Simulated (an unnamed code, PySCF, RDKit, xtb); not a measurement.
# Which structure has the formula [C4H2]+?, part 2 of 2

Task: start from the formula [C4H2]+ (charge +1, odd number of electrons), draw up candidate structures, narrow them down in stages, and characterise the one that lies lowest at 298.15 K.

xtb, the unnamed code and PySCF; isolated molecules. Earlier steps stand in the parts before.

**12. The ranking**

Energies in kcal/mol from c888; G adds the thermal terms to the CCSD(T)/def2-SVP + MP2/def2-TZVPP - MP2/def2-SVP energy. The columns left of the relaxed level are at the tight-binding geometries.

```
label           SMILES     spin  GFN2-xTB  HF/STO-3G  r2SCAN-D4/def2-SVP  PBE0-D3(BJ)/def2-SVP  HF/def2-SVP  MP2/def2-SVP  CCSD(T)/def2-SVP + MP2/def2-TZVPP - MP2/def2-SVP     G  share at equilibrium     T1
 c888   [CH]=C=C=[CH+]  doublet       0.0        0.0                 0.0                   0.0          0.0           0.0                                               0.0   0.0               100.0 %  0.054
 c715  [CH]1c2[cH+]c21  doublet      53.3       41.6                20.9                  17.5         26.4           4.7                                              17.9  16.8               < 0.1 %  0.021
 c330      [C+]#C[C]=C  doublet      44.4       23.7                46.7                  47.8         30.6          55.5                                              49.5  46.8               < 0.1 %  0.069
```

Lowest found: c888, `[CH]=C=C=[CH+]`, a doublet of point group D∞h. Bond lengths: C1–C3 1.241 Å, C2–C4 1.241 Å, C3–C4 1.333 Å, C2–H5 1.086 Å, C1–H6 1.086 Å. Angles: C1–C3–C4 180.0°, C2–C4–C3 180.0°, C3–C1–H6 180.0°, C4–C2–H5 180.0°.

```xyz
6

C     0.0000    0.0000   -1.9077
C     0.0000    0.0000    1.9077
C     0.0000    0.0000   -0.6666
C     0.0000    0.0000    0.6666
H     0.0000    0.0000    2.9941
H     0.0000    0.0000   -2.9941
```

**13. Density, orbitals and dipole (PBE0/def2-TZVPD)**

The input, input.yaml:

```yaml
crystal:
  periodic: [false, false, false]
  atoms:
    - {symbol: C, position_ang: [0.000000, 0.000000, -1.907738]}
    - {symbol: C, position_ang: [0.000000, 0.000000, 1.907738]}
    - {symbol: C, position_ang: [0.000000, 0.000000, -0.666586]}
    - {symbol: C, position_ang: [0.000000, 0.000000, 0.666586]}
    - {symbol: H, position_ang: [0.000000, 0.000000, 2.994140]}
    - {symbol: H, position_ang: [0.000000, 0.000000, -2.994140]}
basis:
  gaussian:
    orbitals: def2-TZVPD
total_charge: 1
magnetization:
  spin_polarized: true
  initial_magnetization: 1
hamiltonian:
  xc: pbe0
output:
  forces: true
  orbitals: {seedname: orbitals}
```

Run with:

```sh
$ dft run input.yaml --threads 1 --pin off --max-ram 2610MiB --events-out events.jsonl --progress --plain --runs-dir runs
```

Standard output (excerpt; [...] marks lines left out):

```text
Warning: RAYON_NUM_THREADS=1 ignored (pool sized by the plan → 1); use --threads N
Functional definition: PBE0
  name "PBE0"
[...]
798 factors; their error is unknown
[...]
mean field -4162.85805605 eV, -152.9822118734 hartree, gradient 2.9e-5 eV, S^2 0.776060; 0 other end points of the search recorded, 0 dependent functions left out
[...]
reference -4162.85808122 eV, -152.9822127981 hartree; 13, 12 occupied and 153, 154 virtual orbitals, 798 factors
Total energy: -4162.85808122 eV, -152.9822127981 hartree
Atom 0 at     0.000000     0.000000    -1.907738 Å, force    -0.000000    -0.000000     0.629042 eV/Å
Atom 1 at     0.000000     0.000000     1.907738 Å, force    -0.000000    -0.000000    -0.629042 eV/Å
Atom 2 at     0.000000     0.000000    -0.666586 Å, force    -0.000000     0.000000    -0.408659 eV/Å
Atom 3 at     0.000000     0.000000     0.666586 Å, force    -0.000000    -0.000000     0.408659 eV/Å
Atom 4 at     0.000000     0.000000     2.994140 Å, force     0.000000     0.000000    -0.399487 eV/Å
Atom 5 at     0.000000     0.000000    -2.994140 Å, force     0.000000     0.000000     0.399487 eV/Å
Dipole moment:     0.000000     0.000000    -0.000000 e Å
```

Run time: 8.7 s. Hardware: 1 thread of Arm Neoverse V1, shared host.

**14. Frequencies after a tight-binding relaxation (GFN2-xTB)**

The input, start.xyz:

```xyz
6
c888
C      0.000000     0.000000    -1.907738
C      0.000000     0.000000     1.907738
C      0.000000     0.000000    -0.666586
C      0.000000     0.000000     0.666586
H      0.000000     0.000000     2.994140
H      0.000000     0.000000    -2.994140
```

Run with:

```sh
$ xtb start.xyz --gfn 2 --ohess tight --chrg 1 --uhf 1
```

Standard output (excerpt; [...] marks lines left out):

```text
* xtb version 6.7.1
[...]
          :  # basis functions                  18          :
[...]
          :  # electrons                        17          :
[...]
          :  Hamiltonian                  GFN2-xTB          :
[...]
          :  net charge                          1          :
          :  unpaired electrons                  1          :
[...]
   *** convergence criteria satisfied after 9 iterations ***
[...]
   *** GEOMETRY OPTIMIZATION CONVERGED AFTER 4 ITERATIONS ***
[...]
   *** convergence criteria satisfied after 3 iterations ***
[...]
         ::                     SUMMARY                     ::
         :::::::::::::::::::::::::::::::::::::::::::::::::::::
         :: total energy              -8.882248082666 Eh    ::
         :: gradient norm              0.000203842566 Eh/a0 ::
         :: HOMO-LUMO gap              4.505488538241 eV    ::
         ::.................................................::
         :: SCC energy                -9.154929385615 Eh    ::
         :: -> isotropic ES            0.130912837520 Eh    ::
         :: -> anisotropic ES         -0.031238537135 Eh    ::
         :: -> anisotropic XC          0.025077911373 Eh    ::
         :: -> dispersion             -0.001953423865 Eh    ::
         :: repulsion energy           0.272681302949 Eh    ::
         :: add. restraining           0.000000000000 Eh    ::
         :: total charge               1.000000000000 e     ::
         :::::::::::::::::::::::::::::::::::::::::::::::::::::
[...]
         9        1.5000           -0.6951920             -18.9171 (HOMO)
        10                         -0.5296184             -14.4116 (LUMO)
[...]
     #   Z          covCN         q      C6AA      α(0)
     1   6          1.909     0.095    28.727     8.656
     2   6          1.909     0.095    28.727     8.656
     3   6          1.963     0.160    27.202     8.423
     4   6          1.963     0.160    27.202     8.423
     5   1          0.927     0.244     0.900     1.484
     6   1          0.927     0.244     0.900     1.484
[...]
          | TOTAL ENERGY               -8.882248082659 Eh   |
          | TOTAL ENTHALPY             -8.841591274852 Eh   |
          | TOTAL FREE ENERGY          -8.870151739182 Eh   |
          | GRADIENT NORM               0.000203788787 Eh/α |
[...]
```

**15. Electronic excitations (TD-CAM-B3LYP/def2-SVPD)**

start.xyz, as its differences from that of step 14:

```diff
@@ -1,3 +1,3 @@
 6
-c888
+C4H2
 C      0.000000     0.000000    -1.907738
```

The input, job.py:

```python
# [CH]=C=C=[CH+]
from pyscf import gto, dft, tdscf

mol = gto.Mole()
mol.atom = 'start.xyz'
mol.charge = 1
mol.max_memory = 1860
mol.verbose = 3
mol.basis = 'def2-svpd'
mol.spin = 1
mol.build()

mf = dft.UKS(mol, xc='cam-b3lyp')
mf = mf.density_fit(auxbasis='def2-universal-jkfit')
mf.max_cycle = 100
mf.grids.level = 2
mf.kernel()
if not mf.converged:
    mf = mf.newton().run(mf.mo_coeff, mf.mo_occ)

e_final = mf.e_tot
print(f'total energy: {e_final:.8f} hartree')

td = tdscf.TDA(mf)
td.nstates = 5
td.kernel()
td.analyze()
roots = td.e * 27.211386
osc = td.oscillator_strength()
print('state   eV      nm      f')
for i, (w, f) in enumerate(zip(roots, osc), 1):
    print('%3d %9.4f %8.1f %9.5f' % (i, w, 1239.842 / w, f))
```

Run with:

```sh
$ OMP_NUM_THREADS=1 python job.py
```

Standard output:

```text
WARN: HOMO -0.283323829193458 >= LUMO -0.283323829193458

converged SCF energy = -152.915995927801  <S^2> = 0.78363488  2S+1 = 2.0333567
total energy: -152.91599593 hartree
Excitation energies (eV)
[0.16916916 2.91944658 3.30137722 3.71671287 4.03405195]

** Excitation energies and oscillator strengths **
state   eV      nm      f
  1    0.1692   7329.0   0.00000
  2    2.9194    424.7   0.00000
  3    3.3014    375.6   0.05145
  4    3.7167    333.6   0.00046
  5    4.0341    307.3   0.00000
```

The roots found:

```
excited state  energy (eV)  strength
            1        0.169    0.0000
            2        2.919    0.0000
            3        3.301    0.0515
            4        3.717    0.0005
            5        4.034    0.0000
```

**16. One electron fewer at the same geometry (PBE0/def2-TZVPD)**

input.yaml, as its differences from that of step 13:

```diff
@@ -10,12 +10,4 @@
 basis:
-  gaussian:
-    orbitals: def2-TZVPD
-total_charge: 1
-magnetization:
-  spin_polarized: true
-  initial_magnetization: 1
-hamiltonian:
-  xc: pbe0
-output:
-  forces: true
-  orbitals: {seedname: orbitals}
+  gaussian: {orbitals: def2-TZVPD}
+total_charge: 2
+hamiltonian: {xc: {name: PBE0}}
```

Run with:

```sh
$ dft run input.yaml --threads 1 --pin off --max-ram 2610MiB --events-out events.jsonl --progress --plain --runs-dir runs
```

Standard output:

```text
Warning: RAYON_NUM_THREADS=1 ignored (pool sized by the plan → 1); use --threads N
[... 2 set-up lines as earlier in the session ...]
  parameter a = 0.25
  parameter kappa = 0.804
  parameter beta = 0.06672455060314922
  exchange = (1 - a)*pbe_x(kappa = kappa, mu = beta*pi^2/3) + a*exact_x
  correlation = pbe_c(beta = beta)
798 factors; their error is unknown
mean field evaluation 1: about -4136.4537 eV, gradient 6.1e1 eV
mean field evaluation 2: about -4127.0484 eV, gradient 8.2e1 eV
mean field evaluation 4: about -4145.1024 eV, gradient 1.7e0 eV
mean field evaluation 8: about -4145.1001 eV, gradient 6.5e-1 eV
mean field evaluation 16: about -4145.1007 eV, gradient 4.3e-5 eV
mean field -4145.10065648 eV, -152.3296394754 hartree, gradient 1.5e-5 eV, S^2 0.000000; 0 other end points of the search recorded, 0 dependent functions left out
reference -4145.10068127 eV, -152.3296403864 hartree; 12, 12 occupied and 154, 154 virtual orbitals, 798 factors
Total energy: -4145.10068127 eV, -152.3296403864 hartree
```

It took 3.9 s on 1 thread of Arm Neoverse V1, shared host.

Difference from the parent: 17.76 eV. Only this spin of the product was run; a higher spin can lie lower.

**17. One electron more at the same geometry (PBE0/def2-TZVPD)**

input.yaml, as its differences from that of step 16:

```diff
@@ -1 +1,3 @@
+basis:
+  gaussian: {orbitals: def2-TZVPD}
 crystal:
@@ -9,5 +11,3 @@
     - {symbol: H, position_ang: [0.000000, 0.000000, -2.994140]}
-basis:
-  gaussian: {orbitals: def2-TZVPD}
-total_charge: 2
 hamiltonian: {xc: {name: PBE0}}
+scf: {lower_state_search: "off"}
```

Run with:

```sh
$ dft run input.yaml --threads 1 --pin off --max-ram 2610MiB --events-out events.jsonl --progress --plain --runs-dir runs
```

Standard output (excerpt; [...] marks lines left out):

```text
Warning: RAYON_NUM_THREADS=1 ignored (pool sized by the plan → 1); use --threads N
[... 2 set-up lines as earlier in the session ...]
[...]
798 factors; their error is unknown
[...]
mean field -4172.55586796 eV, -153.3385998876 hartree, gradient 1.7e-6 eV, S^2 0.000000; 0 other end points of the search recorded, 0 dependent functions left out
reference -4172.55589553 eV, -153.3386009008 hartree; 13, 13 occupied and 153, 153 virtual orbitals, 798 factors
Total energy: -4172.55589553 eV, -153.3386009008 hartree
Checks for a lower state left out: stability, starts, cluster_reference, orbital_swaps, neighbouring_geometries, increment
```

Wall time 2.3 s (1 thread of Arm Neoverse V1, shared host).

Parent less the species with the added electron: 9.70 eV.

**18. The quartet at the same geometry (PBE0/def2-TZVPD)**

input.yaml, as its differences from that of step 17:

```diff
@@ -1,3 +1 @@
-basis:
-  gaussian: {orbitals: def2-TZVPD}
 crystal:
@@ -11,3 +9,6 @@
     - {symbol: H, position_ang: [0.000000, 0.000000, -2.994140]}
+basis:
+  gaussian: {orbitals: def2-TZVPD}
+total_charge: 1
+magnetization: {spin_polarized: true, initial_magnetization: 3}
 hamiltonian: {xc: {name: PBE0}}
-scf: {lower_state_search: "off"}
```

Run with:

```sh
$ dft run input.yaml --threads 1 --pin off --max-ram 2610MiB --events-out events.jsonl --progress --plain --runs-dir runs
```

Standard output (excerpt; [...] marks lines left out):

```text
Warning: RAYON_NUM_THREADS=1 ignored (pool sized by the plan → 1); use --threads N
[... 7 set-up lines as earlier in the session ...]
798 factors; their error is unknown
mean field evaluation 1: about -4153.0840 eV, gradient 3.5e1 eV
mean field evaluation 2: about -4152.9383 eV, gradient 3.4e1 eV
mean field evaluation 4: about -4159.3279 eV, gradient 1.4e0 eV
mean field evaluation 8: about -4159.3536 eV, gradient 2.1e-2 eV
mean field evaluation 16: about -4159.3574 eV, gradient 2.7e-5 eV
mean field -4159.35744343 eV, -152.8535667325 hartree, gradient 2.2e-5 eV, S^2 3.792565; 2 other end points of the search recorded, 0 dependent functions left out
reference -4159.35747001 eV, -152.8535677092 hartree; 14, 11 occupied and 152, 155 virtual orbitals, 798 factors
Total energy: -4159.35747001 eV, -152.8535677092 hartree
```

Run time: 8.4 s. Hardware: 1 thread of Arm Neoverse V1, shared host.

It lies 3.50 eV above the doublet.

**19. Stability of the SCF solution (PBE0/def2-SVP)**

The input, job.py:

```python
from pyscf import gto, dft

system = gto.Mole()
system.atom = '''
C    0.000000   0.000000  -1.907738
C    0.000000   0.000000   1.907738
C    0.000000   0.000000  -0.666586
C    0.000000   0.000000   0.666586
H    0.000000   0.000000   2.994140
H    0.000000   0.000000  -2.994140
'''
system.charge = 1
system.basis = 'def2-svp'
system.verbose = 3
system.spin = 1
system.max_memory = 1860
system.build()

ks = dft.UKS(system)
ks.xc = 'pbe0'
ks = ks.density_fit(auxbasis='def2-universal-jkfit')
ks.max_cycle = 100
ks.grids.level = 3
ks.kernel()
if not ks.converged:
    ks = ks.newton().run(ks.mo_coeff, ks.mo_occ)

e_final = ks.e_tot
print(f'total energy: {e_final:.8f} hartree')
mo_i, mo_e, stable_i, stable_e = ks.stability(internal=True, external=True, return_status=True)
print('stable: internal', stable_i, 'external', stable_e)
```

Run with:

```sh
$ OMP_NUM_THREADS=1 python job.py
```

Standard output:

```text
WARN: HOMO -0.293832763103561 >= LUMO -0.293832763103562

converged SCF energy = -152.814308175747  <S^2> = 0.77414795  2S+1 = 2.0240039
total energy: -152.81430818 hartree
<class 'pyscf.df.df_jk.DFUKS'> wavefunction is stable in the internal stability analysis
<class 'pyscf.df.df_jk.DFUKS'> wavefunction is stable in the real -> complex stability analysis
<class 'pyscf.df.df_jk.DFUKS'> wavefunction has an UHF/UKS -> GHF/GKS instability
stable: internal True external False
```

The stability test raises a flag; for an open shell a flag towards a general spinor solution can be the free rotation of the spin.

**20. Outcome**

What follows sums up all 2 parts.

| quantity | value |
| --- | --- |
| lowest structure found | [CH]=C=C=[CH+], doublet, D∞h |
| next finalist | [CH]1c2[cH+]c21, doublet, 16.8 kcal/mol higher in G |
| share at equilibrium, among the finalists | 100.0 % |
| funnel | 18 starts, 7 minima at GFN2-xTB, 4 screening runs, 3 relaxed, 3 ranked |
| harmonic wavenumbers, lowest and highest (PBE0-D3(BJ)/def2-SVP) | 217 and 3385 cm⁻¹ |
| rotational constants, same geometry | 0.1451 cm⁻¹ |
| HOMO energy (highest over α and β) (PBE0/def2-TZVPD) | -14.36 eV |
| LUMO energy (lowest over α and β) (PBE0/def2-TZVPD) | -11.90 eV |
| lowest excitation (TD-CAM-B3LYP/def2-SVPD) | 0.17 eV (f = 0.000) |
| strongest of the states computed, same level | 3.30 eV (f = 0.051) |
| vertical ionisation energy (to the singlet ion of charge +2) | 17.76 eV |
| vertical recombination energy (electron added) | 9.70 eV |
| vertical quartet less doublet | +3.50 eV |

What this shows: The search ends on `[CH]=C=C=[CH+]`. The margin of 16.8 kcal/mol over the next finalist is beyond the usual error of the last level; it says nothing of structures that weren't ranked. GFN2-xTB, HF/STO-3G, r2SCAN-D4/def2-SVP, PBE0-D3(BJ)/def2-SVP, HF/def2-SVP and MP2/def2-SVP already put its bonding pattern lowest among the structures in one piece. A large T1 diagnostic among the finalists warns that one reference determinant may not suffice. It concerns: the winner; the finalist [C+]#C[C]=C (doublet). The lowest root, under 0.4 eV, can be the other component of a degenerate ground state rather than an excitation. The stability test raises a flag; for an open shell a flag towards a general spinor solution can be the free rotation of the spin. Lowest found is not proven lowest: the search is finite, and each finalist counts with one conformer. Patterns outside the rules of the enumeration were met only by chance.
